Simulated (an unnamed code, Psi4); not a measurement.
Molecule: SiHS₂Cl₂, net charge 0, doublet state. SMILES: [S][Si](S)(Cl)Cl
Structure (B3LYP-D3(BJ)/def2-TZVP (unnamed code) minimum search):
```xyz
6

S     -0.1389     0.4533     2.0498
Si    -0.0741     0.0533     0.0137
S      1.6688    -1.1897    -0.0781
Cl     0.0886     1.7309    -1.1506
Cl    -1.6151    -1.0719    -0.7259
H      2.5097    -0.1666     0.1602
```
Charge 0, spin multiplicity 2.

Wanted: enthalpy of formation at 298 K, in kcal/mol. Set-up: non-relativistic; 6-31G* and kin with 6d, 5d where marked; no dispersion term unless named; UHF or UKS for open shells; spin-orbit terms left out; valence correlation only. Basis-set limits of correlation are two-point, X^-3; Hartree-Fock from the larger set. First-principles rows: single points at B3LYP-D3(BJ) geometries (unnamed code), with unscaled harmonic terms from B3LYP/6-31G* (unnamed code) at its own minima, enthalpies of formation by atomisation with measured atoms.

```csv
species,coefficient,"E at wB97X-D/6-31G* (Psi4), Eh","E at B3LYP/def2-TZVPD (unnamed code), Eh","H(298 K) - E, kcal/mol"
[S][Si](S)(Cl)Cl,+1,-2006.89072,-2007.15186,14.66
Cl atom,-2,-460.11663,-460.16775,-
H atom,-1,-0.50061,-0.50215,-
S atom,-2,-398.08112,-398.13302,-
Si atom,-1,-289.34133,-289.39218,-
```

The atoms take no thermal term, since their enthalpies of formation at 0 K are used: the result is the sum of coefficient times E, plus the molecule's thermal term, plus number times (enthalpy of formation minus H(298) - H(0)) over the atoms. Measured values of the atoms (G2/97 table in ASE), kcal/mol:

| atom | number | enthalpy of formation of the gas at 0 K | H(298) - H(0) of the element's standard state |
|---|---|---|---|
| Cl | 2 | 28.59 | 1.10 |
| H | 1 | 51.63 | 1.01 |
| S | 2 | 65.66 | 1.05 |
| Si | 1 | 106.60 | 0.76 |

Coupled cluster (unnamed code) is a level with limits of its own, used here on species with T1 under 0.025 (0.045 for open shells) and stable references: CCSD(T)/CBS(cc-pV(T+d)Z,cc-pV(Q+d)Z). Value to compare with, CCSD(T)/CBS(cc-pV(T+d)Z,cc-pV(Q+d)Z) (unnamed code): -77.1 kcal/mol. 1 Eh = 627.5095 kcal/mol.

Problem. Compute it at each level from the table, and compare with CCSD(T)/CBS(cc-pV(T+d)Z,cc-pV(Q+d)Z) (unnamed code).

Solution. 
- wB97X-D/6-31G*: the sum of coefficient times E is -0.65328 Eh, or -409.94 kcal/mol; the thermal terms add 14.66; the atoms' measured terms add 340.66. Result: -54.6 kcal/mol. Its difference against CCSD(T)/CBS(cc-pV(T+d)Z,cc-pV(Q+d)Z) (unnamed code) is 22.5 kcal/mol.
- B3LYP/def2-TZVPD: the sum of coefficient times E is -0.65599 Eh, or -411.64 kcal/mol; the thermal terms add 14.66; the atoms' measured terms add 340.66. Result: -56.3 kcal/mol. Its difference against CCSD(T)/CBS(cc-pV(T+d)Z,cc-pV(Q+d)Z) (unnamed code) is 20.8 kcal/mol.
